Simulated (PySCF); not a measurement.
# C2H7P (dimethylphosphine) at 6 levels

Wanted: a comparison of 6 runs (HF/STO-3G, HF/3-21G, B3LYP/6-31G*, B2PLYP/6-311+G**, wB97M-V/6-311+G**, SCS-MP2/6-311+G**) of C2H7P (dimethylphosphine). 

The calculation is run with PySCF 2.14.0.

2 further runs of the same task are left out: 2 set aside as unsound or not needed.

## (1) The system as given

C2H7P: 10 atoms, total charge 0, spin state singlet. As SMILES, `CPC`. Geometry: relaxed at GFN2-xTB.

Bond lengths: C1–P2 1.853 Å, P2–C3 1.853 Å, C1–H4 1.089 Å, C1–H5 1.088 Å, C1–H6 1.089 Å, P2–H7 1.403 Å, C3–H8 1.089 Å, C3–H9 1.088 Å, C3–H10 1.089 Å. Some angles: C1–P2–C3 98.4°, C1–P2–H7 95.3°, C3–P2–H7 95.3°, P2–C1–H4 111.5°, P2–C1–H5 109.1°, P2–C1–H6 108.8°, P2–C3–H8 108.8°, P2–C3–H9 109.0°, P2–C3–H10 111.5°, H4–C1–H5 109.6°.

## (2) The energy at HF/STO-3G (run 1)

Contents of job.py:

```python
from pyscf import gto

mol = gto.M(
    atom='''
C       -0.933150       0.560290      -0.901790
P        0.658740       0.877670      -0.008400
C        0.642260      -0.602640       1.105980
H       -0.999790      -0.471130      -1.243900
H       -1.002280       1.232750      -1.754260
H       -1.762610       0.772220      -0.228410
H        1.475050       0.293710      -0.988620
H       -0.103360      -0.448110       1.884880
H        1.617230      -0.702140       1.578280
H        0.407910      -1.512620       0.556230
''',
    max_memory=1860,
    basis='sto-3g',
    verbose=3,
)

calc0 = mol.RHF()
calc0.conv_tol = 1e-10
calc0.kernel()
if not calc0.converged:
    calc0 = calc0.newton().run(calc0.mo_coeff, calc0.mo_occ)

e_final = calc0.e_tot
print('E = %.10f Eh' % e_final)
```

Run with:

```sh
$ OMP_NUM_THREADS=1 python job.py
```

What it wrote:

```text
converged SCF energy = -415.81175578159
E = -415.8117557816 Eh
```

Wall time 0.66 s (1 thread of Arm Neoverse V2, shared host); peak memory 0.12 GiB.

## (3) A single-point energy at HF/3-21G (run 2)

Contents of input.py:

```python
from pyscf import gto

mol = gto.M(
    atom='''
C     -1.763398     1.058795    -1.704136
P      1.244838     1.658556    -0.015874
C      1.213696    -1.138825     2.089999
H     -1.889329    -0.890307    -2.350630
H     -1.894035     2.329560    -3.315071
H     -3.330850     1.459284    -0.431632
H      2.787441     0.555031    -1.868221
H     -0.195322    -0.846805     3.561907
H      3.056122    -1.326852     2.982517
H      0.770838    -2.858438     1.051122
''',
    max_memory=1860,
    spin=0,
    unit='bohr',
    basis='3-21g',
    verbose=4,
)

calc0 = mol.RHF()
calc0.conv_tol = 1e-10
calc0.kernel()
if not calc0.converged:
    calc0 = calc0.newton().run(calc0.mo_coeff, calc0.mo_occ)

e_tot = calc0.e_tot
print('E(%s) = %.9f' % ('HF', e_tot))
```

Run with:

```sh
$ OMP_NUM_THREADS=1 python input.py
```

What it wrote:

```text
PySCF version 2.14.0

[... 62 lines left out ...]
converged SCF energy = -418.360966911994
E(HF) = -418.360966912
```

Run time: 0.7 s. Hardware: 1 thread of Arm Neoverse V2, shared host; peak memory 0.12 GiB.

Run 3 isn't shown in full; the table further down has it.

## (4) A single-point energy at B2PLYP/6-311+G(d,p) (run 4)

Contents of input.py:

```python
from pyscf import gto, dft, mp

mol = gto.Mole()
mol.atom = [
    ('C', (-0.933150, 0.560290, -0.901790)),
    ('P', (0.658740, 0.877670, -0.008400)),
    ('C', (0.642260, -0.602640, 1.105980)),
    ('H', (-0.999790, -0.471130, -1.243900)),
    ('H', (-1.002280, 1.232750, -1.754260)),
    ('H', (-1.762610, 0.772220, -0.228410)),
    ('H', (1.475050, 0.293710, -0.988620)),
    ('H', (-0.103360, -0.448110, 1.884880)),
    ('H', (1.617230, -0.702140, 1.578280)),
    ('H', (0.407910, -1.512620, 0.556230)),
]
mol.basis = '6-311+g**'
mol.verbose = 4
mol.max_memory = 1860
mol.spin = 0
mol.build()

ks = dft.RKS(mol)
ks.xc = '0.53*HF + 0.47*B88, 0.73*LYP'
ks.conv_tol = 1e-10
ks.grids.level = 5
ks.kernel()
if not ks.converged:
    ks = ks.newton().run(ks.mo_coeff, ks.mo_occ)

pt = mp.MP2(ks, frozen=7).run()
e_tot = ks.e_tot + 0.27 * pt.e_corr
print('PT2 part  %.8f' % (0.27 * pt.e_corr))
print('Final energy', e_tot)
```

Run with:

```sh
$ OMP_NUM_THREADS=1 python input.py
```

What it wrote:

```text
PySCF version 2.14.0

[... 78 lines left out ...]
converged SCF energy = -421.423945416222
[... 1 line left out ...]
******** <class 'pyscf.mp.mp2.RMP2'> ********
nocc = 10, nmo = 109
frozen orbitals 7
E(RMP2) = -421.962882124822  E_corr = -0.538936708599564
E(SCS-RMP2) = -421.969444617914  E_corr = -0.545499201691856
E_corr(same-spin) = -0.116797902262639
E_corr(oppo-spin) = -0.422138806336925
PT2 part  -0.14551291
Final energy -421.5694583275438
```

Run time: 24 s. Hardware: 1 thread of Arm Neoverse V2, shared host; peak memory 0.62 GiB.

Run 5 isn't shown in full; the table further down has it.

## (5) The energy at SCS-MP2/6-311+G(d,p) (run 6)

Contents of run.py:

```python
from pyscf import gto, mp

mol = gto.M(
    atom='''
C     -0.933150     0.560290    -0.901790
P      0.658740     0.877670    -0.008400
C      0.642260    -0.602640     1.105980
H     -0.999790    -0.471130    -1.243900
H     -1.002280     1.232750    -1.754260
H     -1.762610     0.772220    -0.228410
H      1.475050     0.293710    -0.988620
H     -0.103360    -0.448110     1.884880
H      1.617230    -0.702140     1.578280
H      0.407910    -1.512620     0.556230
''',
    charge=0,
    max_memory=1860,
    spin=0,
    basis='6-311+g**',
    verbose=3,
)

myscf = mol.RHF()
myscf.conv_tol = 1e-10
myscf.kernel()
if not myscf.converged:
    myscf = myscf.newton().run(myscf.mo_coeff, myscf.mo_occ)

pt = mp.MP2(myscf, frozen=7).run()
etot = myscf.e_tot + 1.2 * pt.e_corr_os + pt.e_corr_ss / 3
print('E(%s) = %.9f' % ('SCS-MP2', etot))
```

Run with:

```sh
$ OMP_NUM_THREADS=1 python run.py
```

What it wrote:

```text
converged SCF energy = -420.572709274427
E(RMP2) = -421.0120207424  E_corr = -0.439311467973474
E(SCS-RMP2) = -421.018815510128  E_corr = -0.446106235701126
E(SCS-MP2) = -421.018815510
```

Wall time 3.3 s (1 thread of Arm Neoverse V2, shared host); peak memory 0.35 GiB.

## (6) The series

```tsv
run	level	integration grid	frozen core orbitals	energy (Eh)	dipole moment (D) of the reference	HOMO energy (eV)	LUMO energy (eV)	wall time
1	HF/STO-3G	–	–	-415.811756	0.43	-7.36	12.87	0.66 s
2	HF/3-21G	–	–	-418.360967	1.33	-9.41	5.47	0.7 s
3	B3LYP/6-31G* (spherical functions)	5	–	-421.772183	1.39	-6.39	1.39	11 s
4	B2PLYP/6-311+G**	5	7	-421.569458	1.27	-7.78	0.64	24 s
5	wB97M-V/6-311+G**	5	–	-421.719448	1.24	-8.97	0.84	2 min
6	SCS-MP2/6-311+G**	–	7	-421.018816	1.30	-9.45	1.62	3.3 s
```

## (7) Outcome

```
                                          quantity          value
                               run 6: total energy  -421.01882 Eh
       run 6: dipole moment (Hartree–Fock density)         1.30 D
        run 6: HOMO energy (Hartree–Fock orbitals)       -9.45 eV
        run 6: LUMO energy (Hartree–Fock orbitals)        1.62 eV
      run 6: HOMO–LUMO gap (Hartree–Fock orbitals)       11.07 eV
run 6: correlation energy (7 core orbitals frozen)     -446.1 mEh
```

In words: Over runs 1, 2, 3, 4, 5 the dipole moment (its size) runs from 0.43 D (HF/STO-3G) to 1.39 D (B3LYP/6-31G*). The two ends differ in method and basis. Over runs 1, 2, 3, 4, 5 the HOMO–LUMO gap runs from 7.78 eV (B3LYP/6-31G*) to 20.23 eV (HF/STO-3G). Totals of different functionals can't be ranked against each other. In run 1 the basis is minimal, so the values are rough. All runs together took 2.6 min, the longest 2 min.
